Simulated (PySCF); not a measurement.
# BCCD(T)/STO-3G run of H2S2

What is the energy change on altering one bond length of H2S2 at BCCD(T)/STO-3G? Input form: a Python script.

The results are computed with PySCF 2.14.0.

8 further runs of the same task are left out: 8 set aside as unsound or not needed.

**1. The molecule**

H2S2 has 4 atoms, charge 0, and is taken as a singlet. The shape is that of a GFN2-xTB optimisation.

Bond lengths: S1–S2 2.045 Å, S1–H3 1.340 Å, S2–H4 1.340 Å. Angles: S1–S2–H4 98.2°, S2–S1–H3 98.1°.

**2. A single-point energy at BCCD(T)/STO-3G**

The input, run.py:

```python
from pyscf import gto, scf, cc
from pyscf.cc.bccd import bccd_kernel_

mol = gto.M(
    atom='S -0.427380 -0.511820 -0.893940; S -0.422510 0.717510 0.740680; H 0.706880 -0.077850 -1.459730; H 0.143010 -0.127830 1.612990',
    basis='sto-3g',
    verbose=3,
    charge=0,
    max_memory=1860,
)

mf = scf.RHF(mol)
mf.conv_tol = 1e-10
mf.kernel()
if not mf.converged:
    mf = mf.newton().run(mf.mo_coeff, mf.mo_occ)

mycc = cc.CCSD(mf, frozen=10).run()
mycc = bccd_kernel_(mycc, diis=True)
e_t = mycc.ccsd_t()
e_tot = mycc.e_tot + e_t
print(f'total energy: {e_tot:.8f} hartree')
```

Command:

```console
$ OMP_NUM_THREADS=1 python run.py
```

The program printed:

```text
converged SCF energy = -787.490681887508
E(CCSD) = -787.5590369434707  E_corr = -0.06835505596295936
BCCD loop starts.

******** <class 'pyscf.cc.ccsd.CCSD'> ********
CC2 = 0
CCSD nocc = 7, nmo = 10
frozen orbitals 10
max_cycle = 50
direct = 0
conv_tol = 1e-07
conv_tol_normt = 1e-05
diis_space = 6
diis_start_cycle = 0
diis_start_energy_diff = 1e+09
Init E_corr(CCSD) = -0.0683357037995159
cycle = 1  E_corr(CCSD) = -0.0692346522016367  dE = -0.000898948402  norm(t1,t2) = 0.0167373
cycle = 2  E_corr(CCSD) = -0.0690846462099448  dE = 0.000150005992  norm(t1,t2) = 0.00411812
cycle = 3  E_corr(CCSD) = -0.068985283882886  dE = 9.93623271e-05  norm(t1,t2) = 0.00189331
cycle = 4  E_corr(CCSD) = -0.0689591201742886  dE = 2.61637086e-05  norm(t1,t2) = 0.000357622
cycle = 5  E_corr(CCSD) = -0.068950005422535  dE = 9.11475175e-06  norm(t1,t2) = 0.000108484
cycle = 6  E_corr(CCSD) = -0.0689480013066443  dE = 2.00411589e-06  norm(t1,t2) = 2.34906e-05
cycle = 7  E_corr(CCSD) = -0.0689479637079468  dE = 3.75986975e-08  norm(t1,t2) = 8.07951e-06
CCSD converged
E(CCSD) = -787.5590093216881  E_corr = -0.06894796370794677
BCC iter:    0  E:    -787.559009321688  dE:    2.762e-05  |t1|:    7.041e-04

******** <class 'pyscf.cc.ccsd.CCSD'> ********
CC2 = 0
CCSD nocc = 7, nmo = 10
frozen orbitals 10
max_cycle = 50
direct = 0
conv_tol = 1e-07
conv_tol_normt = 1e-05
diis_space = 6
diis_start_cycle = 0
diis_start_energy_diff = 1e+09
Init E_corr(CCSD) = -0.0689402813145186
cycle = 1  E_corr(CCSD) = -0.0689282929411327  dE = 1.19883734e-05  norm(t1,t2) = 0.000611589
cycle = 2  E_corr(CCSD) = -0.068931745381732  dE = -3.4524406e-06  norm(t1,t2) = 0.000124631
cycle = 3  E_corr(CCSD) = -0.0689329691020854  dE = -1.22372035e-06  norm(t1,t2) = 3.628e-05
cycle = 4  E_corr(CCSD) = -0.0689331875735855  dE = -2.184715e-07  norm(t1,t2) = 8.19676e-06
cycle = 5  E_corr(CCSD) = -0.0689332461801111  dE = -5.86065256e-08  norm(t1,t2) = 3.03431e-06
CCSD converged
E(CCSD) = -787.5590098068951  E_corr = -0.0689332461801111
BCC iter:    1  E:    -787.559009806895  dE:   -4.852e-07  |t1|:    7.589e-05

******** <class 'pyscf.cc.ccsd.CCSD'> ********
CC2 = 0
CCSD nocc = 7, nmo = 10
frozen orbitals 10
max_cycle = 50
direct = 0
conv_tol = 1e-07
conv_tol_normt = 1e-05
diis_space = 6
diis_start_cycle = 0
diis_start_energy_diff = 1e+09
Init E_corr(CCSD) = -0.0689335091045462
cycle = 1  E_corr(CCSD) = -0.0689341278800335  dE = -6.18775487e-07  norm(t1,t2) = 6.10136e-05
cycle = 2  E_corr(CCSD) = -0.0689339149897822  dE = 2.12890251e-07  norm(t1,t2) = 1.2466e-05
cycle = 3  E_corr(CCSD) = -0.0689338656885794  dE = 4.93012027e-08  norm(t1,t2) = 3.46312e-06
CCSD converged
E(CCSD) = -787.5590098218416  E_corr = -0.06893386568857944
BCC iter:    2  E:    -787.559009821842  dE:   -1.495e-08  |t1|:    1.485e-06
CCSD(T) correction = -0.000292173945797261
total energy: -787.55930200 hartree
```

It took 0.99 s on 1 thread of Arm Neoverse V1, shared host; peak memory 0.1 GiB.

**3. The distorted shape, same level**

The input, job.py:

```python
from pyscf import gto, scf, cc
from pyscf.cc.bccd import bccd_kernel_

mol = gto.Mole()
mol.atom = [
    ('S', (-0.879786, 0.164437, -1.591773)),
    ('S', (-0.874916, 1.393767, 0.042847)),
    ('H', (0.254474, 0.598407, -2.157563)),
    ('H', (0.143010, -0.127830, 1.612990)),
]
mol.charge = 0
mol.verbose = 3
mol.basis = 'sto-3g'
mol.max_memory = 1860
mol.build()

mf = scf.RHF(mol)
mf.conv_tol = 1e-10
mf.kernel()
if not mf.converged:
    mf = mf.newton().run(mf.mo_coeff, mf.mo_occ)

mycc = cc.CCSD(mf, frozen=10).run()
mycc = bccd_kernel_(mycc, diis=True)
e_t = mycc.ccsd_t()
etot = mycc.e_tot + e_t
print(f'total energy: {etot:.8f} hartree')
```

Command:

```console
$ OMP_NUM_THREADS=1 python job.py
```

The program printed:

```text
converged SCF energy = -787.266586525054
E(CCSD) = -787.4393409413952  E_corr = -0.1727544163410938
BCCD loop starts.

******** <class 'pyscf.cc.ccsd.CCSD'> ********
CC2 = 0
CCSD nocc = 7, nmo = 10
frozen orbitals 10
max_cycle = 50
direct = 0
conv_tol = 1e-07
conv_tol_normt = 1e-05
diis_space = 6
diis_start_cycle = 0
diis_start_energy_diff = 1e+09
Init E_corr(CCSD) = -0.172313002577946
cycle = 1  E_corr(CCSD) = -0.176318728512769  dE = -0.00400572593  norm(t1,t2) = 0.0563734
cycle = 2  E_corr(CCSD) = -0.175408013508147  dE = 0.000910715005  norm(t1,t2) = 0.0157211
cycle = 3  E_corr(CCSD) = -0.175284248435615  dE = 0.000123765073  norm(t1,t2) = 0.00672886
cycle = 4  E_corr(CCSD) = -0.17510922964744  dE = 0.000175018788  norm(t1,t2) = 0.0028842
cycle = 5  E_corr(CCSD) = -0.175038278082403  dE = 7.0951565e-05  norm(t1,t2) = 0.00103991
cycle = 6  E_corr(CCSD) = -0.175040210526668  dE = -1.93244426e-06  norm(t1,t2) = 0.000532274
cycle = 7  E_corr(CCSD) = -0.175049190135467  dE = -8.9796088e-06  norm(t1,t2) = 0.000355128
cycle = 8  E_corr(CCSD) = -0.175050509985559  dE = -1.31985009e-06  norm(t1,t2) = 0.000287326
cycle = 9  E_corr(CCSD) = -0.175050137994615  dE = 3.71990945e-07  norm(t1,t2) = 0.000208011
cycle = 10  E_corr(CCSD) = -0.175046860164199  dE = 3.27783042e-06  norm(t1,t2) = 8.11415e-05
cycle = 11  E_corr(CCSD) = -0.175047361401656  dE = -5.01237457e-07  norm(t1,t2) = 2.4263e-05
cycle = 12  E_corr(CCSD) = -0.175047840669964  dE = -4.79268308e-07  norm(t1,t2) = 1.01282e-05
cycle = 13  E_corr(CCSD) = -0.175048311486068  dE = -4.70816104e-07  norm(t1,t2) = 5.46615e-06
cycle = 14  E_corr(CCSD) = -0.175048357576948  dE = -4.60908798e-08  norm(t1,t2) = 2.47187e-06
CCSD converged
E(CCSD) = -787.4393201865095  E_corr = -0.1750483575769476
BCC iter:    0  E:    -787.439320186509  dE:    2.075e-05  |t1|:    1.175e-02

******** <class 'pyscf.cc.ccsd.CCSD'> ********
CC2 = 0
CCSD nocc = 7, nmo = 10
frozen orbitals 10
max_cycle = 50
direct = 0
conv_tol = 1e-07
conv_tol_normt = 1e-05
diis_space = 6
diis_start_cycle = 0
diis_start_energy_diff = 1e+09
Init E_corr(CCSD) = -0.174824376765276
cycle = 1  E_corr(CCSD) = -0.174391339100432  dE = 0.000433037665  norm(t1,t2) = 0.0218177
cycle = 2  E_corr(CCSD) = -0.174519121489306  dE = -0.000127782389  norm(t1,t2) = 0.00829429
cycle = 3  E_corr(CCSD) = -0.174579237701606  dE = -6.01162123e-05  norm(t1,t2) = 0.00371481
cycle = 4  E_corr(CCSD) = -0.174602468340296  dE = -2.32306387e-05  norm(t1,t2) = 0.000255358
cycle = 5  E_corr(CCSD) = -0.174625288561161  dE = -2.28202209e-05  norm(t1,t2) = 0.000154995
cycle = 6  E_corr(CCSD) = -0.17462705243652  dE = -1.76387536e-06  norm(t1,t2) = 2.82248e-05
cycle = 7  E_corr(CCSD) = -0.174627010313595  dE = 4.21229248e-08  norm(t1,t2) = 1.26431e-05
cycle = 8  E_corr(CCSD) = -0.174627033536528  dE = -2.32229326e-08  norm(t1,t2) = 4.27948e-06
CCSD converged
E(CCSD) = -787.4393053602174  E_corr = -0.1746270335365277
BCC iter:    1  E:    -787.439305360217  dE:    1.483e-05  |t1|:    4.712e-03

******** <class 'pyscf.cc.ccsd.CCSD'> ********
CC2 = 0
CCSD nocc = 7, nmo = 10
frozen orbitals 10
max_cycle = 50
direct = 0
conv_tol = 1e-07
conv_tol_normt = 1e-05
diis_space = 6
diis_start_cycle = 0
diis_start_energy_diff = 1e+09
Init E_corr(CCSD) = -0.174632385950877
cycle = 1  E_corr(CCSD) = -0.174764886235614  dE = -0.000132500285  norm(t1,t2) = 0.00629827
cycle = 2  E_corr(CCSD) = -0.174737056609976  dE = 2.78296256e-05  norm(t1,t2) = 0.00239682
cycle = 3  E_corr(CCSD) = -0.174723092546453  dE = 1.39640635e-05  norm(t1,t2) = 0.00107366
cycle = 4  E_corr(CCSD) = -0.174718625098542  dE = 4.46744791e-06  norm(t1,t2) = 6.49768e-05
cycle = 5  E_corr(CCSD) = -0.174713156192783  dE = 5.46890576e-06  norm(t1,t2) = 3.7842e-05
cycle = 6  E_corr(CCSD) = -0.174712571206956  dE = 5.84985826e-07  norm(t1,t2) = 6.46965e-06
cycle = 7  E_corr(CCSD) = -0.174712627134008  dE = -5.5927052e-08  norm(t1,t2) = 3.15303e-06
CCSD converged
E(CCSD) = -787.4393099012059  E_corr = -0.1747126271340084
BCC iter:    2  E:    -787.439309901206  dE:   -4.541e-06  |t1|:    4.158e-05

******** <class 'pyscf.cc.ccsd.CCSD'> ********
CC2 = 0
CCSD nocc = 7, nmo = 10
frozen orbitals 10
max_cycle = 50
direct = 0
conv_tol = 1e-07
conv_tol_normt = 1e-05
diis_space = 6
diis_start_cycle = 0
diis_start_energy_diff = 1e+09
Init E_corr(CCSD) = -0.174712808483441
cycle = 1  E_corr(CCSD) = -0.174712803037345  dE = 5.44609596e-09  norm(t1,t2) = 3.62913e-05
cycle = 2  E_corr(CCSD) = -0.174712692851224  dE = 1.10186121e-07  norm(t1,t2) = 1.08218e-05
cycle = 3  E_corr(CCSD) = -0.174712771991496  dE = -7.91402726e-08  norm(t1,t2) = 5.63299e-06
CCSD converged
E(CCSD) = -787.4393098579972  E_corr = -0.1747127719914961
BCC iter:    3  E:    -787.439309857997  dE:    4.321e-08  |t1|:    8.950e-06
CCSD(T) correction = -0.00332853683133168
total energy: -787.44263839 hartree
```

Wall time 1.1 s (1 thread of Arm Neoverse V1, shared host); peak memory 0.1 GiB.

**4. Summary of results**

At BCCD(T)/STO-3G, 10 core orbitals frozen:

| quantity | value |
| --- | --- |
| first shape: total energy | -787.55930 Eh |
| first shape: correlation energy (10 core orbitals frozen) | -68.6 mEh |
| first shape: (T) correction | -0.29 mEh |
| distorted shape: total energy | -787.44264 Eh |
| distorted shape: correlation energy (10 core orbitals frozen) | -176.1 mEh |
| distorted shape: (T) correction | -3.33 mEh |
| energy change with the S2–H4 bond stretched from 1.340 to 2.412 Å | 3.175 eV |

**Reading.** With the S2–H4 bond stretched from 1.340 to 2.412 Å the energy rises by 3.17 eV (306 kJ/mol). The first shape isn't relaxed at this level, so the change isn't measured from a minimum. A restricted reference can't describe the breaking bond well at this length. The minimal basis adds a large error of its own. The triples (first shape) make up 0.4 % of the correlation energy. The triples (distorted shape) make up 1.9 % of the correlation energy.
